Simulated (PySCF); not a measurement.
Gas-phase reaction: 2 H2CSiH2 + C4H8 (1-butene) → H3SiCCH + Si(CH3)4

Energies from PySCF, thermal terms from the rigid-rotor harmonic-oscillator model, ideal gas at 1 bar. S°(298 K) at PBE0/def2-TZVP differs from the NASA 1993 table for C4H8 (1-butene) (-15 J/mol/K); whether the harmonic model or the table's entry is off was not settled. † marks an energy on the PBE0/def2-TZVP geometry and frequencies; other levels use their own. CCSD(T) freezes the core. 6-31G* has spherical d functions here. All species are closed-shell singlets. B3LYP is the form with VWN-RPA correlation. H2CSiH2: computed as isolated molecules; such fragments, hydroxides, amides, oligomers or adducts are transient or little studied in the gas. CCSD(T) isn't extrapolated to the basis-set limit. The harmonic model lacks anharmonicity and excited electronic states, which grow with temperature; levels with a mode under 35 cm⁻¹ are left out. Internal rotation in C4H8 (1-butene), Si(CH3)4 is treated as a harmonic vibration of one conformer, which makes the entropy rough.

```csv
level,"ΔE electronic, kJ","ΔH°(298 K), kJ","ΔS°(298 K), J/K","ΔG°(600 K), kJ"
B3LYP/def2-TZVP†,-342,-336,-158,-244
CCSD(T)/def2-SVP†,-330,-324,-158,-232
HF/6-31G*,-391,-386,-161,-292
HF/def2-TZVP†,-387,-381,-158,-288
M06-2X/def2-TZVP†,-380,-373,-158,-281
ωB97M-V/def2-TZVP†,-380,-373,-158,-281
```
ΔH° is lowest at HF/6-31G* and highest at CCSD(T)/def2-SVP†. No reference value is set beside these.
